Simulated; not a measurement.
Input (B3LYP/def2-TZVPD):

Input:
```yaml
crystal:
  periodic: [false, false, false]
  atoms:
    - {symbol: Al, position_ang: [0.00000000, 0.00000000, 0.00000000]}
basis:
  gaussian:
    orbitals: def2-TZVPD
hamiltonian:
  xc: {name: B3LYP}
total_charge: -1
magnetization: {spin_polarized: true, initial_magnetization: 2}
scf: {lower_state_search: full}
```

End of the output:

```
integrals: 0.00 GiB planned
280 factors; their error is unknown
mean field: 0.09 GiB planned
mean field evaluation 1: about -6595.4717 eV, gradient 5.5e0 eV
mean field evaluation 2: about -6595.6800 eV, gradient 4.3e0 eV
mean field evaluation 4: about -6595.7525 eV, gradient 1.0e-1 eV
mean field evaluation 8: about -6595.7625 eV, gradient 9.7e-4 eV
mean field evaluation 16: about -6595.7626 eV, gradient 7.0e-2 eV
mean field evaluation 32: about -6594.7912 eV, gradient 3.7e0 eV
mean field evaluation 64: about -6585.0916 eV, gradient 6.2e0 eV
mean field -6595.76254683 eV, -242.3898028276 hartree, gradient 7.5e-6 eV, S^2 2.005026; 8 other end points of the search recorded, 0 dependent functions left out
reference -6595.76269465 eV, -242.3898082598 hartree; 8, 6 occupied and 35, 37 virtual orbitals, 280 factors
Total energy: -6595.76269465 eV, -242.3898082598 hartree
```
